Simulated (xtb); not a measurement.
NO, charge +1, singlet, geometry from GFN2-xTB of the parent state (a state made from the parent by changing its charge); GFN1-xTB (xtb).

Here is a job for xtb.
```
$ xtb mol.xyz --gfn 1 --chrg 1 --uhf 0 --json

# file mol.xyz
2

N     -0.00000000    -0.00000000    -0.69049269
O      0.00000000     0.00000000     0.60418110
```

The log (banner, timings and long lists left out):

```
   ID    Z sym.   atoms
    1    7 N      1
    2    8 O      2

           -------------------------------------------------
          |                Calculation Setup                |
           -------------------------------------------------

           -------------------------------------------------
          |                 G F N 1 - x T B                 |
           -------------------------------------------------

          ...................................................
          :                      SETUP                      :
          :.................................................:
          :  # basis functions                   8          :
          :  # atomic orbitals                   8          :
          :  # shells                            4          :
          :  # electrons                        10          :
          :  # halogen bonds                     0          :
          :  max. iterations                   250          :
          :  Hamiltonian                  GFN1-xTB          :
          :  restarted?                      false          :
          :  GBSA solvation                  false          :
          :  PC potential                    false          :
          :  electronic temp.          300.0000000     K    :
          :  accuracy                    1.0000000          :
          :  -> integral cutoff          0.2500000E+02      :
          :  -> integral neglect         0.1000000E-07      :
          :  -> SCF convergence          0.1000000E-05 Eh   :
          :  -> wf. convergence          0.2000000E-04 e    :
          :  Broyden damping             0.4000000          :
          :  net charge                          1          :
          :  unpaired electrons                  0          :
          ...................................................

 iter      E             dE          RMSdq      gap      omega  full diag
   1     -6.7173768 -0.671738E+01  0.141E+01    5.32       0.0  T
   2     -6.6965060  0.208708E-01  0.134E+01    4.76       1.0  T
   3     -7.0401726 -0.343667E+00  0.367E+00    5.01       1.0  T
   4     -7.0645211 -0.243485E-01  0.155E-01    4.93       1.0  T
   5     -7.0645479 -0.268456E-04  0.541E-02    4.94       1.3  T
   6     -7.0645546 -0.672178E-05  0.101E-02    4.94       7.0  T
   7     -7.0645548 -0.171569E-06  0.250E-03    4.94      28.3  T
   8     -7.0645548 -0.103893E-07  0.143E-05    4.94    4927.7  T
[...]
         :: total energy              -7.055290820876 Eh    ::
[...]
         :: add. restraining           0.000000000000 Eh    ::
         :: total charge               1.000000000000 e     ::
         :::::::::::::::::::::::::::::::::::::::::::::::::::::

           -------------------------------------------------
          |                Property Printout                |
           -------------------------------------------------

    * Orbital Energies and Occupations

         #    Occupation            Energy/Eh            Energy/eV
      -------------------------------------------------------------
         1        2.0000           -1.3089868             -35.6193
         2        2.0000           -1.1792330             -32.0886
         3        2.0000           -1.0663922             -29.0180
         4        2.0000           -1.0663922             -29.0180
         5        2.0000           -1.0473812             -28.5007 (HOMO)
         6                         -0.8659709             -23.5643 (LUMO)
         7                         -0.8659709             -23.5643
         8                         -0.3164051              -8.6098
      -------------------------------------------------------------
                  HL-Gap            0.1814103 Eh            4.9364 eV
             Fermi-level           -0.9566760 Eh          -26.0325 eV

  Mulliken/CM5 charges         n(s)   n(p)   n(d)
     1N     0.86346  0.82378   1.775  2.361  0.000
     2O     0.13654  0.17622   1.800  4.063  0.000

Wiberg/Mayer (AO) data.
largest (>0.10) Wiberg bond orders for each atom

 ---------------------------------------------------------------------------
     #   Z sym  total        # sym  WBO       # sym  WBO       # sym  WBO
 ---------------------------------------------------------------------------
     1   7 N    2.697 --     2 O    2.697
     2   8 O    2.697 --     1 N    2.697
 ---------------------------------------------------------------------------

Topologies differ in total number of bonds
Writing topology from bond orders to xtbtopo.mol

 dipole moment from electron density (au)
     X       Y       Z
  -0.0000   0.0000  -0.8338  total (Debye):    2.119

           -------------------------------------------------
          | TOTAL ENERGY               -7.055290820876 Eh   |
          | GRADIENT NORM               0.466302279022 Eh/α |
          | HOMO-LUMO GAP               4.936425680311 eV   |
           -------------------------------------------------

normal termination of xtb
```
